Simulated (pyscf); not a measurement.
This saddle point was located with ωB97X-D3(BJ)/def2-SVP in PySCF.

```xyz
9

O     -1.1920     1.0385    -0.3450
Hf     0.2307     0.0412     0.9185
O      0.6075     1.1067     2.4577
F      0.6011    -1.8121     1.2523
F      1.5943     0.3875    -0.3955
H     -1.4655     1.9132    -0.6409
H      0.9832     1.5339     3.2263
H     -1.8243     0.4043     0.4038
H     -1.7702    -0.3710     1.1785
```
Charge 0, spin multiplicity 1.

Surface: singlet, charge 0. Lowest wavenumbers (cm⁻¹): 1065i, 35, 136, 168, 175.

Problem. Name the species on either side of this saddle.

Solution. `[OH][Hf]([OH])([F])[F]` + `[H][H]` ⇌ `[OH2]` + `[OH][HfH]([F])[F]`, a four-centre exchange read from left to right: Hf–O, H–H broken and H–O, H–Hf formed. At ωB97M-D3(BJ)/def2-TZVP it lies +31.6 kcal/mol from the left side and -4.0 kcal/mol from the right (each side as separated species at their lowest minima found). On the product side the descent ends in an adduct with a Hf–O contact, 18.7 kcal/mol under the separated species and 12.4 kcal/mol under the saddle at ωB97X-D3(BJ)/def2-TZVP. At ωB97M-D3(BJ) the saddle lies under the separated products, which points to a path from their complex (located at ωB97X-D3(BJ) alone), and parting the products costs more than the saddle. What is counted as broken (Hf–O) persists as a longer contact in the product adduct; parting that adduct is a step of its own. At the saddle there is also a short H–Hf contact that neither side keeps. This is the saddle that the search found; another between the same sides may lie lower. Elements past Kr carry the def2 core potentials, without spin-orbit coupling.
